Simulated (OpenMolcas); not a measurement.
# HS (SMILES [SH]): levels of theory compared

Wanted: a comparison of 3 runs (UB3LYP/3-21G, UPBE/3-21G, UPBE0/3-21G) of HS. 

The results are computed with OpenMolcas 26.06.

## (1) The system as given

HS has 2 atoms, charge 0, and is taken as a doublet. As SMILES, `[SH]`. The S1–H2 distance was set to 1.682 Å, away from the relaxed value.

Bond lengths: S1–H2 1.682 Å.

## (2) The energy at UB3LYP/3-21G (run 1)

mol.xyz reads:

```xyz
2

S      0.861880    -0.281728     0.443211
H     -0.574560     0.187810    -0.295460
```

mol.input reads:

```
* HS Kohn-Sham DFT

&GATEWAY
 BasLib = $CurrDir
 Coord = mol.xyz
 Basis = 3-21G
 Group = NoSym

&SEWARD
 GridInput
 Grid=UltraFine
 End of Grid

&SCF
 UHF
 Spin = 2
 KSDFT = B3LYP
 Thresholds = 1e-10 1e-07 1e-07 1e-05
 PrOrbitals = 1 1
```

The basis set 3-21G is read from a file made from the Basis Set Exchange's data (not shown).

Command:

```sh
$ export MOLCAS_MEM=1860
$ pymolcas mol.input > mol.log
```

Standard output:

```text
--- Start Module: gateway ---
[...]
--- Stop Module: gateway /rc=_RC_ALL_IS_WELL_ ---
--- Start Module: seward ---
[...]
      Basis functions           15
--- Stop Module: seward /rc=_RC_ALL_IS_WELL_ ---
--- Start Module: scf ---
[...]
       Convergence after 316 Iterations
[...]
::    Total KS-DFT energy                            -396.7604088544
[...]
      Total spin, S                                     0.5015932180
[...]
      Total electronic charge=   17.000000
      Total            charge=   -0.000000
[...]
      Dipole Moment (debye):
      Origin of the operator (angstrom)=    0.8180   -0.2674    0.4206
                   X= -8.6779E-01               Y=  2.8366E-01               Z= -4.4625E-01           Total=  1.0162E+00
      Quadrupole Moment (debye*angstrom):
[...]
--- Stop Module: scf /rc=_RC_ALL_IS_WELL_ ---
[...]
```

It took 57 s on 1 thread of Arm Neoverse V1, shared host; peak memory 0.37 GiB.

## (3) The energy at UPBE/3-21G (run 2)

mol.xyz is that of step 2.

mol.inp reads:

```
* HS Kohn-Sham DFT
&GATEWAY
BASLIB=$CurrDir
COORD=mol.xyz
BASIS=3-21G
GROUP=NoSym
&SEWARD
GRIDINPUT
Grid=UltraFine
End of Grid
&SCF
UHF
SPIN=2
KSDFT=PBE
THRESHOLDS=1e-10 1e-07 1e-07 1e-05
PRORBITALS=1 1
```

The basis set 3-21G is read from a file made from the Basis Set Exchange's data (not shown).

Command:

```sh
$ export MOLCAS_MEM=1860
$ pymolcas mol.inp > mol.log
```

Standard output:

```text
--- Start Module: gateway ---
[...]
--- Stop Module: gateway /rc=_RC_ALL_IS_WELL_ ---
--- Start Module: seward ---
[...]
      Basis functions           15
--- Stop Module: seward /rc=_RC_ALL_IS_WELL_ ---
--- Start Module: scf ---
[...]
       Convergence after 368 Iterations
[...]
::    Total KS-DFT energy                            -396.5618790183
[...]
      Total spin, S                                     0.5012916278
[...]
      Total electronic charge=   17.000000
      Total            charge=   -0.000000
[...]
      Dipole Moment (debye):
      Origin of the operator (angstrom)=    0.8180   -0.2674    0.4206
                   X= -9.1047E-01               Y=  2.9761E-01               Z= -4.6820E-01           Total=  1.0662E+00
      Quadrupole Moment (debye*angstrom):
[...]
--- Stop Module: scf /rc=_RC_ALL_IS_WELL_ ---
[...]
```

Wall time 58 s (1 thread of Arm Neoverse V1, shared host); peak memory 0.37 GiB.

## (4) The energy at UPBE0/3-21G (run 3)

mol.xyz is that of step 3.

mol.inp reads:

```
* HS Kohn-Sham DFT

&GATEWAY
  BasLib = $CurrDir
  Coord = mol.xyz
  Basis = 3-21G
  Group = NoSym

&SEWARD
  GridInput
  Grid=UltraFine
  End of Grid

&SCF
  UHF
  Spin = 2
  KSDFT = PBE0
  Thresholds = 1e-10 1e-07 1e-07 1e-05
  PrOrbitals = 1 1
```

The basis set 3-21G is read from a file made from the Basis Set Exchange's data (not shown).

Command:

```sh
$ export MOLCAS_MEM=1860
$ pymolcas mol.inp > mol.log
```

Standard output:

```text
--- Start Module: gateway ---
[...]
--- Stop Module: gateway /rc=_RC_ALL_IS_WELL_ ---
--- Start Module: seward ---
[...]
      Basis functions           15
--- Stop Module: seward /rc=_RC_ALL_IS_WELL_ ---
--- Start Module: scf ---
[...]
       Convergence after  11 Iterations
[...]
::    Total KS-DFT energy                            -396.5983683036
[...]
      Total spin, S                                     0.5019840575
[...]
      Total electronic charge=   17.000000
      Total            charge=   -0.000000
[...]
      Dipole Moment (debye):
      Origin of the operator (angstrom)=    0.8180   -0.2674    0.4206
                   X= -9.5188E-01               Y=  3.1115E-01               Z= -4.8949E-01           Total=  1.1147E+00
      Quadrupole Moment (debye*angstrom):
[...]
--- Stop Module: scf /rc=_RC_ALL_IS_WELL_ ---
[...]
```

Run time: 3.3 s. Hardware: 1 thread of Arm Neoverse V1, shared host; peak memory 0.37 GiB.

## (5) The series

```tsv
run	level	energy (Eh)	dipole moment (D)	HOMO energy (eV)	LUMO energy (eV)	wall time
1	UB3LYP/3-21G	-396.760409	1.02	-7.02	-4.91	57 s
2	UPBE/3-21G	-396.561879	1.07	-5.93	-5.77	58 s
3	UPBE0/3-21G	-396.598368	1.11	-7.31	-4.57	3.3 s
```

## (6) Results

```
                                 quantity          value
                      run 3: total energy  -396.59837 Eh
                     run 3: dipole moment         1.11 D
run 3: HOMO energy (highest over α and β)       -7.31 eV
 run 3: LUMO energy (lowest over α and β)       -4.57 eV
                              run 3: ⟨S²⟩          0.754
```

What this shows: The dipole moment runs from 1.02 D (UB3LYP/3-21G) to 1.11 D (UPBE0/3-21G). Totals of different functionals can't be ranked against each other. All runs together took 2 min, the longest 58 s.
